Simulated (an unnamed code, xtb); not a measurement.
# C4H9PS: 5 structures ranked

5 gas-phase structures of C4H9PS, from a drawn sample of its isomers (lower ones may exist). Each was relaxed with GFN2-xTB; where two conformers were screened, the lower at r2SCAN-D4/def2-SVP is listed:

A. `C[C@H]1C[P@@H](=S)C1`, a singlet
B. `CC[C@@H]1C[P@@H]1=S`, a singlet
C. `C=C(C)[P@H](C)=S`, a singlet
D. `C=CP(C)(C)=S`, a singlet
E. `C[C@@H]1CC[P@@H]1=S`, a singlet

Q: Make a reasoned guess at their ranking by r2SCAN-D4/def2-SVP single-point energy.

A: Calculated order at r2SCAN-D4/def2-SVP: D (0.0), A (4.3), E (4.4), C (7.0), B (17.2) kcal/mol. Less than 1 kcal/mol parts A and E, so the order within that pair means little.

Energies above the lowest of each column, in kcal/mol; the last columns are at PBE-D3(BJ)/def2-SVP geometries (a dash: not run or not comparable):

```json
{"structure": "D", "GFN2-xTB": "14.2", "HF/STO-3G": "18.2", "r2SCAN-D4/def2-SVP": "0.0", "PBE-D3(BJ)/def2-SVP": "0.0", "CCSD(T)/def2-SVP + ΔMP2/def2-TZVPP": "0.0"}
{"structure": "A", "GFN2-xTB": "0.0", "HF/STO-3G": "0.0", "r2SCAN-D4/def2-SVP": "4.3", "PBE-D3(BJ)/def2-SVP": "2.6", "CCSD(T)/def2-SVP + ΔMP2/def2-TZVPP": "7.4"}
{"structure": "E", "GFN2-xTB": "1.0", "HF/STO-3G": "1.0", "r2SCAN-D4/def2-SVP": "4.4", "PBE-D3(BJ)/def2-SVP": "2.4", "CCSD(T)/def2-SVP + ΔMP2/def2-TZVPP": "8.1"}
{"structure": "C", "GFN2-xTB": "10.7", "HF/STO-3G": "26.0", "r2SCAN-D4/def2-SVP": "7.0", "PBE-D3(BJ)/def2-SVP": "5.9", "CCSD(T)/def2-SVP + ΔMP2/def2-TZVPP": "7.8"}
{"structure": "B", "GFN2-xTB": "19.3", "HF/STO-3G": "27.0", "r2SCAN-D4/def2-SVP": "17.2", "PBE-D3(BJ)/def2-SVP": "15.4", "CCSD(T)/def2-SVP + ΔMP2/def2-TZVPP": "–"}
```

CCSD(T)/def2-SVP + ΔMP2/def2-TZVPP puts D lowest of those it was run on; GFN2-xTB picks A, HF/STO-3G picks A. CCSD(T)/def2-SVP + ΔMP2/def2-TZVPP orders those it was run on as D (0.0), A (7.4), C (7.8), E (8.1) kcal/mol. Less than 1 kcal/mol parts A and C; C and E, so the order within those pairs means little. Some further structures that were screened fall inside this span and aren't listed. Flexible structures stand in one conformer each, not always the lowest. Frequencies (GFN2-xTB) were run for A, C, D, E alone. The ΔMP2 step shifts differences by up to 3.0 kcal/mol, which makes them less sure. ΔMP2 is the change of the MP2 energy from the smaller to the larger basis.

Over these structures GFN2-xTB departs from r2SCAN-D4/def2-SVP by 5.2 kcal/mol on average once a common shift is removed. The r2SCAN-D4/def2-SVP energy: about 1.8 s on a shared host (unnamed code).

Hardware used for the timed runs behind this: 4 threads of Arm Neoverse V2. The machines were shared with other jobs. The unnamed code was a development build.
